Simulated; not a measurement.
**BSi (quartet): inputs that go wrong**

1 input is run for BSi (quartet) as typed; the log has to tell whether the result can be used and what must change.

Program: an electronic-structure code, Gaussian basis. Level of theory: the settings change from run to run. These are calculated values, not measurements.

17 further runs of the same task are left out: 8 that didn't finish, 9 set aside as unsound or not needed.

## 1. The system

The geometry is a PBE0/def2-TZVPD stationary point (not a proven minimum) of the parent state, kept for this charge and spin.

2 atoms, charge 0, spin multiplicity 4.

Atoms are counted from 1 here; the program's logs count them from 0.

Bond lengths: Si1–B2 1.853 Å.

Geometry (Å):

```xyz
2
charge 0, multiplicity 4
Si    0.0000    0.0000    0.0000
B     0.0000    0.0000    1.8533
```

## 2. Input 1

File in.yaml:

```yaml
crystal:
  periodic: [false, false, false]
  atoms:
    - {symbol: Si, position_ang: [0.000000, 0.000000, 0.000000]}
    - {symbol: B, position_ang: [0.000000, 0.000000, 1.853300]}
basis:
  gaussian: {orbitals: aug-cc-pVDZ}
correlation: {method: fic_mrcisd_q, electrons: outside_noble_gas, active_space: {window: {electrons: 5, orbitals: 5}}}
accuracy: high
magnetization: {spin_polarized: true, initial_magnetization: 3}
```

On the command line:

```bash
$ dft run in.yaml --threads 1 --pin off --events-out ev --progress --plain --max-ram 2393MiB
```

Log:

```text
Error: invalid value for `correlation.active_space`: it starts from restricted Hartree–Fock orbitals; set hamiltonian.xc: hf without magnetization.spin_polarized
```

It took 0.08 s on 1 thread of Intel Xeon at 2.50GHz, shared host.

**Diagnosis.** The run was refused. An active space is asked on unrestricted orbitals. Cure: drop spin_polarized: true.

## 3. Summary

| input | level | ended | cause | time |
| --- | --- | --- | --- | --- |
| 1 | MRCISD+Q(5,5)/aug-cc-pVDZ | refused | an active space is asked on unrestricted orbitals | 0.08 s |

1 refused.
